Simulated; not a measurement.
```yaml
crystal:
  periodic: [false, false, false]
  atoms:
    - {symbol: B, position_ang: [0.300042, 0.525000, -0.136514]}
    - {symbol: B, position_ang: [-0.090662, -0.235763, -0.632279]}
    - {symbol: Al, position_ang: [-0.179463, -0.289237, 0.768794]}
basis:
  gaussian: {orbitals: def2-TZVPP}
magnetization: {spin_polarized: true, initial_magnetization: 1}
hamiltonian: {xc: {name: r2SCAN50}, dispersion: d4}
```

```sh
$ dft run in.yaml --threads 4 --pin off --events-out ev --progress --plain --max-ram 3916MiB
```

It prints (some lines left out):

```
Functional definition: r2SCAN50
723 factors; their error is unknown
mean field evaluation 1: about -7901.8864 eV, gradient 6.1e1 eV
mean field evaluation 2: about -7859.3477 eV, gradient 9.4e1 eV
mean field evaluation 4: about -7919.5760 eV, gradient 5.1e0 eV
mean field evaluation 8: about -7919.7932 eV, gradient 4.1e-1 eV
mean field evaluation 16: about -7919.8490 eV, gradient 3.1e-2 eV
mean field evaluation 32: about -7919.8492 eV, gradient 6.2e-5 eV
mean field -7919.84923388 eV, -291.0490910784 hartree, gradient 4.1e-5 eV, S^2 0.869120; 4 other end points of the search recorded, 0 dependent functions left out
reference -7919.84924154 eV, -291.0490913600 hartree; 12, 11 occupied and 92, 93 virtual orbitals, 723 factors
Total energy: -7919.87051971 eV, -291.0498733182 hartree
```

(1) What is wrong with this run?

## Answers

(1) The geometry is squeezed to about two thirds of its size. The run converged. The result belongs to that input, not to the species as meant.

Timing: the run behind this (3 atoms in its input) needed 4.2 s (wall time) on 4 threads of Arm Neoverse V2. The host was shared, so the time is rough. The program was a development build.
